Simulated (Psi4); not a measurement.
# C3H5NO (methoxyacetonitrile): r2SCAN/cc-pVDZ

Aim: the vertical ionisation energy of C3H5NO (methoxyacetonitrile) at r2SCAN/cc-pVDZ, from 2 runs. 

The results are computed with Psi4 1.11.

4 further runs of the same task are left out: 2 that didn't finish, 2 set aside as unsound or not needed.

## (1) The system as given

C3H5NO has 10 atoms, charge 0, and is taken as a singlet. SMILES: `COCC#N`. The shape is that of a PBE0-D4/def2-TZVP optimisation. This is one conformer, not always the lowest.

Bond lengths: C1–O2 1.406 Å, O2–C3 1.395 Å, C3–C4 1.459 Å, C4–N5 1.148 Å, C1–H6 1.098 Å, C1–H7 1.089 Å, C1–H8 1.098 Å, C3–H9 1.101 Å, C3–H10 1.101 Å. Some angles: C1–O2–C3 111.6°, O2–C3–C4 109.6°, C3–C4–N5 178.2°, O2–C1–H6 111.4°, O2–C1–H7 107.0°, O2–C1–H8 111.4°, O2–C3–H9 111.7°, O2–C3–H10 111.7°, C4–C3–H9 108.2°, C4–C3–H10 108.2°.

## (2) Energy and gradient at r2SCAN/cc-pVDZ

Input file c3h5no.dat:

```
memory 1.6 GB

molecule {
  0 1
  C
  O 1 1.406069
  C 2 1.395222 1 111.59104
  C 3 1.458902 2 109.61239 1 179.98427
  N 4 1.148225 2 147.49903 3 -179.99912
  H 1 1.097977 2 111.40671 3 60.80372
  H 1 1.08878 6 109.11072 2 -117.94219
  H 1 1.097998 7 109.10327 6 118.66681
  H 3 1.100793 2 111.658 1 60.06611
  H 3 1.100796 9 107.32846 2 122.66944
  symmetry c1
}

set {
  basis                cc-pVDZ
  reference            rks
  puream               true
  e_convergence        1e-09
  d_convergence        1e-08
  scf_type             pk
  dft_radial_points    99
  dft_spherical_points 590
}

e_tot, wfn = gradient("r2scan", return_wfn=True)
oeprop(wfn, "MAYER_INDICES", "QUADRUPOLE", "LOWDIN_CHARGES", title="R2SCAN")
print_variables()
```

Command:

```
psi4 c3h5no.dat c3h5no.out -n 1
```

c3h5no.out:

```text
[...]
  Running in c1 symmetry.
[...]
  Nuclear repulsion =  157.940023903018215
[...]
  Multiplicity = 1
[...]
  Nalpha       = 19
  Nbeta        = 19
[...]
    Number of basis functions: 95
[...]
   @RKS iter   1:  -246.85958587385574   -3.72516e-01   7.55580e-03 ADIIS/DIIS
[...]
   @RKS iter  13:  -247.12947760177843   -1.44951e-12   1.34442e-09 DIIS
[...]
    Orbital Energies [Eh]
    ---------------------
    Doubly Occupied:
       1A    -18.997855     2A    -14.177218     3A    -10.149386
       4A    -10.108901     5A    -10.088761     6A     -1.039744
       7A     -0.878525     8A     -0.746511     9A     -0.650354
      10A     -0.514647    11A     -0.488924    12A     -0.480252
      13A     -0.404518    14A     -0.401551    15A     -0.330371
      16A     -0.321935    17A     -0.313532    18A     -0.310226
      19A     -0.249454
[...]
  @RKS Final Energy:  -247.12947760177843
   => Energetics <=
    Nuclear Repulsion Energy =            157.9400239030182149
    One-Electron Energy =                -647.0167820861415748
    Two-Electron Energy =                 275.4175982996229095
    DFT Exchange-Correlation Energy =     -33.4703177182779683
    Empirical Dispersion Energy =           0.0000000000000000
    VV10 Nonlocal Energy =                  0.0000000000000000
    Total Energy =                       -247.1294776017784329
[...]
  -Total Gradient:
     Atom            X                  Y                   Z
    ------   -----------------  -----------------  -----------------
       1       -0.000010386546     0.001045448809    -0.001077336675
       2       -0.000011477884    -0.009919329588    -0.005233895173
       3        0.000004513654     0.000156035541    -0.001356104362
       4        0.000013545683    -0.000055539252     0.037246467316
       5       -0.000011012720    -0.000303643289    -0.041170506629
       6        0.005212730766     0.003222232216     0.003084103388
       7        0.000006789152    -0.005793269940     0.001456787296
       8       -0.005203142487     0.003223950266     0.003070617264
       9       -0.005144486571     0.004219270897     0.002106196988
      10        0.005143054884     0.004223959705     0.002097233188
[...]
 Multipole Moments:
 ------------------------------------------------------------------------------------
     Multipole            Electronic (a.u.)      Nuclear  (a.u.)        Total (a.u.)
 ------------------------------------------------------------------------------------
 L = 1.  Multiply by 2.5417464519 to convert [e a0] to [Debye]
 Dipole X            :          0.0008090           -0.0011298           -0.0003208
 Dipole Y            :         -0.2841042           -0.0383388           -0.3224430
 Dipole Z            :          6.3251449           -8.0686220           -1.7434771
 Magnitude           :                                                    1.7730432
 L = 2.  Multiply by 1.3450342976 to convert [e a0^2] to [Debye ang]
 Quadrupole XX       :        -32.8802813           11.3039871          -21.5762942
 Quadrupole XY       :          0.0123811           -0.0118771            0.0005040
[...]
```

Run time: 81 s. Hardware: 1 thread of AMD EPYC 7R43 (Zen 3), shared host; peak memory 0.89 GiB.

## (3) The doublet cation, same level

Input file job.dat:

```
memory 1600 MB

molecule {
  1 2
  C      0.00472432    -0.30632460    -2.85235261
  O      1.26536061    -0.21032652    -0.51532831
  C     -0.41063749     0.21920823     1.47417535
  C      0.97944505     0.30273413     3.85352951
  N      2.01501497     0.37945701     5.75875139
  H     -0.96527210     1.48116734    -3.26355702
  H      1.43335727    -0.64458558    -4.29383570
  H     -1.38592514    -1.84550653    -2.90016268
  H     -1.84267194    -1.28350198     1.60966871
  H     -1.42371966     2.02200695     1.24873102
  units au
  symmetry c1
}

set {
  basis                cc-pVDZ
  reference            uks
  puream               true
  e_convergence        1e-09
  d_convergence        1e-08
  scf_type             pk
  dft_radial_points    99
  dft_spherical_points 590
  maxiter              200
}

E, wfn = gradient('r2scan', return_wfn=True)
```

Command:

```
psi4 -n 1 job.dat job.out
```

job.out (excerpt; [...] marks lines left out):

```text
[...]
  Running in c1 symmetry.
[...]
  Nuclear repulsion =  157.940047113627145
[...]
  Multiplicity = 2
[...]
  Nalpha       = 19
  Nbeta        = 18
[...]
    Number of basis functions: 95
[...]
   @UKS iter   1:  -246.52701843136913   -3.99472e-02   6.91058e-03 DIIS/ADIIS
[...]
   @UKS iter  18:  -246.75237693121875   -2.41585e-12   5.99172e-09 DIIS
[...]
   @S^2 Observed:                7.542571508E-01
[...]
  @UKS Final Energy:  -246.75237693121875
   => Energetics <=
    Nuclear Repulsion Energy =            157.9400471136271449
    One-Electron Energy =                -637.3797234998030490
    Two-Electron Energy =                 265.7726094871383680
    DFT Exchange-Correlation Energy =     -33.0853100321812192
    Empirical Dispersion Energy =           0.0000000000000000
    VV10 Nonlocal Energy =                  0.0000000000000000
    Total Energy =                       -246.7523769312187483
[...]
 Multipole Moments:
 ------------------------------------------------------------------------------------
     Multipole            Electronic (a.u.)      Nuclear  (a.u.)        Total (a.u.)
 ------------------------------------------------------------------------------------
 L = 1.  Multiply by 2.5417464519 to convert [e a0] to [Debye]
 Dipole X            :          2.2885623           -3.8613703           -1.5728080
 Dipole Y            :          0.2444725           -0.2842285           -0.0397559
 Dipole Z            :          4.8906283           -7.0790636           -2.1884353
 Magnitude           :                                                    2.6952837
[...]
  -Total Gradient:
     Atom            X                  Y                   Z
    ------   -----------------  -----------------  -----------------
       1       -0.014832115387     0.004287646520     0.021989834848
       2        0.017353012405    -0.001753942073     0.003985033428
       3       -0.029023137362     0.000206053633    -0.031834759345
       4        0.033027383661     0.001682919658     0.053841286257
       5       -0.027711970648    -0.002139691932    -0.051796526952
       6        0.005239907675    -0.006356908390    -0.002862648060
       7       -0.004962151062     0.000853890703     0.002122580082
       8        0.006556630921     0.004105722006    -0.004016331668
       9        0.008034955685     0.005942870078     0.003692766331
      10        0.006415969576    -0.006819279303     0.005078964037
[...]
```

Wall time 2.6 min (1 thread of AMD EPYC 7R43 (Zen 3), shared host); peak memory 0.89 GiB.

## (4) Summary of results

At r2SCAN/cc-pVDZ:

```
                                          quantity          value
                      singlet C3H5NO: total energy  -247.12948 Eh
                     singlet C3H5NO: dipole moment         4.51 D
                       singlet C3H5NO: HOMO energy       -6.79 eV
                       singlet C3H5NO: LUMO energy       -0.46 eV
                     singlet C3H5NO: HOMO–LUMO gap        6.32 eV
          singlet C3H5NO: largest force on an atom     2.117 eV/Å
                      doublet cation: total energy  -246.75238 Eh
doublet cation: HOMO energy (highest over α and β)      -14.24 eV
 doublet cation: LUMO energy (lowest over α and β)      -13.52 eV
                              doublet cation: ⟨S²⟩          0.754
          doublet cation: largest force on an atom     3.249 eV/Å
vertical ionisation energy (to the doublet cation)      10.261 eV
```

Removing an electron at fixed nuclei costs 10.26 eV (990 kJ/mol). The largest force (singlet C3H5NO) is 2.12 eV/Å: the shape isn't a stationary point for this species at this level. −ε(HOMO) before ionisation, 6.79 eV, is 3.47 eV below this ionisation energy.
